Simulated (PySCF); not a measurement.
H$_{2}$S, triplet, at the geometry of the source list (a higher spin typed on purpose: for a closed-shell molecule this is an excited state); MP2/6-31G** run with PySCF.

The PySCF input:
```python
from pyscf import gto, scf, mp

mol = gto.M(
    atom='''
S    -0.036100    0.612300   -0.000000
H    -0.937100   -0.362400   -0.000000
H     0.973200   -0.249900    0.000000
''',
    basis='6-31g**',
    charge=0,
    spin=2,
    verbose=4,
)

mf = scf.UHF(mol)
mf.kernel()

pt = mp.MP2(mf, frozen=5)
pt.kernel()
print('E(MP2) = %.10f' % pt.e_tot)
```

It wrote (shortened):

```
PySCF version 2.14.0

[INPUT] verbose = 4
[INPUT] num. atoms = 3
[INPUT] num. electrons = 18
[INPUT] charge = 0
[INPUT] spin (= nelec alpha-beta = 2S) = 2
[INPUT] symmetry False subgroup None
[INPUT] Mole.unit = angstrom
[INPUT] Symbol           X                Y                Z      unit          X                Y                Z       unit  Magmom
[INPUT]  1 S     -0.036100000000   0.612300000000   0.000000000000 AA   -0.068219113097   1.157079306071   0.000000000000 Bohr   0.0
[INPUT]  2 H     -0.937100000000  -0.362400000000   0.000000000000 AA   -1.770862351330  -0.684836747542   0.000000000000 Bohr   0.0
[INPUT]  3 H      0.973200000000  -0.249900000000   0.000000000000 AA    1.839081464427  -0.472242558529   0.000000000000 Bohr   0.0

nuclear repulsion = 13.0336731671505
number of shells = 14
number of NR pGTOs = 65
number of NR cGTOs = 28
basis = 6-31g**
ecp = {}

******** <class 'pyscf.scf.uhf.UHF'> ********
method = UHF
initial guess = minao
damping factor = 0
level_shift factor = 0
DIIS = <class 'pyscf.scf.diis.CDIIS'>
diis_start_cycle = 1
diis_space = 8
diis_damp = 0
SCF conv_tol = 1e-09
SCF conv_tol_grad = None
SCF max_cycles = 50
direct_scf = True
direct_scf_tol = 1e-13
number electrons alpha = 10  beta = 8
Set gradient conv threshold to 3.16228e-05
init E= -398.518807600562

cycle= 1 E= -398.444411747846  delta_E= 0.0744  |g|= 0.161  |ddm|=  3.4
cycle= 2 E= -398.465456972056  delta_E= -0.021  |g|= 0.0437  |ddm|= 0.451
cycle= 3 E= -398.467202550748  delta_E= -0.00175  |g|= 0.0166  |ddm|= 0.0831
cycle= 4 E= -398.467602956945  delta_E= -0.0004  |g|= 0.00409  |ddm|= 0.059
cycle= 5 E= -398.467631781988  delta_E= -2.88e-05  |g|= 0.00119  |ddm|= 0.0139
cycle= 6 E= -398.467634675447  delta_E= -2.89e-06  |g|= 0.000432  |ddm|= 0.00501
cycle= 7 E= -398.467635133372  delta_E= -4.58e-07  |g|= 0.000155  |ddm|= 0.00235
cycle= 8 E= -398.467635191169  delta_E= -5.78e-08  |g|= 3.07e-05  |ddm|= 0.00104
cycle= 9 E= -398.467635192964  delta_E= -1.8e-09  |g|= 7.47e-06  |ddm|= 0.000154
cycle= 10 E= -398.467635193118  delta_E= -1.54e-10  |g|= 3.25e-06  |ddm|= 7.78e-05
Extra cycle  E= -398.467635193154  delta_E= -3.61e-11  |g|= 2.72e-06  |ddm|= 4.06e-05
converged SCF energy = -398.467635193154  <S^2> = 2.0163617  2S+1 = 3.010888

******** <class 'pyscf.mp.ump2.UMP2'> ********
nocc = (np.int64(5), np.int64(3)), nmo = (23, 23)
frozen orbitals 5
E(UMP2) = -398.584153003771  E_corr = -0.116517810616957
E(SCS-UMP2) = -398.587252938868  E_corr = -0.119617745714274
E_corr(same-spin) = -0.0233118773377774
E_corr(oppo-spin) = -0.0932059332791793
E(MP2) = -398.5841530038
```
